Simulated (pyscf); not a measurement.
## Concerted two-bond exchange: hydrogen (H₂) + allene (H₂C=C=CH₂) → propyne (HC≡C–CH₃) + hydrogen (H₂)

Gas phase, singlet surface, charge 0. Bonds broken: H1–H2, C3–H6. Bonds formed: H1–C5, H2–H6. Structures and frequencies: ωB97X-D3(BJ)/def2-SVP in PySCF.

Transition state (Å):

```xyz
9

H     -0.8284     0.7407     0.6401
H      0.2114     0.7562     0.8070
C      0.2764    -0.4907    -1.1243
C     -0.9676    -0.3076    -1.0101
C     -1.8682     0.3162    -0.1632
H      0.5968     0.1998    -0.0059
H      1.0705    -0.9383    -1.7116
H     -2.3641     1.2305    -0.5161
H     -2.5003    -0.3142     0.4767
```

One imaginary mode, 1964i cm⁻¹; descent along it reached the two sides named.

| bond | change | reactant side (Å) | saddle | product side |
|---|---|---|---|---|
| H1–H2 | breaks | 0.761 | 1.053 | 3.0 |
| C3–H6 | breaks | 1.095 | 1.353 | 3.1 |
| H1–C5 | forms | 3.2 | 1.381 | 1.101 |
| H2–H6 | forms | 3.0 | 1.058 | 0.761 |

Electronic energies relative to the separated reactants (kcal/mol):

| level | barrier | reaction energy | reverse barrier |
|---|---|---|---|
| ωB97X-D3(BJ)/def2-TZVP | 50.9 | +0.2 | 50.7 |
| PBE/def2-TZVP | 40.0 | +3.2 | 36.9 |
| r²SCAN/def2-TZVP | 42.1 | +2.5 | 39.6 |
| B3LYP-D3(BJ)/def2-TZVP | 47.8 | +2.1 | 45.7 |
| PBE0-D3(BJ)/def2-TZVP | 44.1 | +1.8 | 42.3 |
| M06-2X/def2-TZVP | 51.6 | -0.5 | 52.2 |
| ωB97M-D3(BJ)/def2-TZVP | 49.7 | +0.3 | 49.4 |
| HF/def2-TZVP | 74.3 | -1.6 | 76.0 |

With ωB97M-D3(BJ)/def2-TZVP energies and thermal terms (ideal gas, 1 atm, RRHO with modes under 100 cm⁻¹ raised to 100, one conformer, R ln 2 for chiral ones without a mode under 150 cm⁻¹), in kcal/mol:

| T (K) | ΔH‡ | ΔG‡ | ΔH | ΔG |
|---|---|---|---|---|
| 298 | 48.6 | 56.8 | +0.9 | +0.6 |
| 600 | 47.5 | 65.6 | +0.8 | +0.4 |
| 900 | 47.4 | 74.7 | +0.8 | +0.1 |
| 1200 | 47.8 | 83.8 | +0.7 | -0.1 |

One saddle was located; it need not be the lowest between these sides.
